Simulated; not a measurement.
# Wurtzite InN: cohesive energy by level of theory

No measured value is used here.

```json
[
 {"level (code)": "LDA", "value (eV/atom)": "4.61", "cell (Å³/atom)": "15.05"},
 {"level (code)": "PBE", "value (eV/atom)": "3.68", "cell (Å³/atom)": "16.06"},
 {"level (code)": "r²SCAN", "value (eV/atom)": "3.69", "cell (Å³/atom)": "15.59"},
 {"level (code)": "B3LYP (VWN-RPA form)", "value (eV/atom)": "3.27", "cell (Å³/atom)": "15.99"},
 {"level (code)": "HSE06", "value (eV/atom)": "3.54", "cell (Å³/atom)": "15.45"},
 {"level (code)": "PBE0", "value (eV/atom)": "3.54", "cell (Å³/atom)": "15.43"},
 {"level (code)": "Hartree–Fock", "value (eV/atom)": "1.64", "cell (Å³/atom)": "15.50"}
]
```

Free atoms are spin-polarised, in the lowest state found; at levels without +SOC their spin–orbit coupling is left out.  Density-functional levels without +SOC have no spin–orbit coupling, which shifts binding energies of heavy elements. Each level is taken at its own relaxed cell. Cutoffs and k meshes differ between the levels. The program's density-functional and Hartree–Fock values are scalar-relativistic unless marked +SOC, with PAW data made under PBE.

The program is a code for electronic structure.
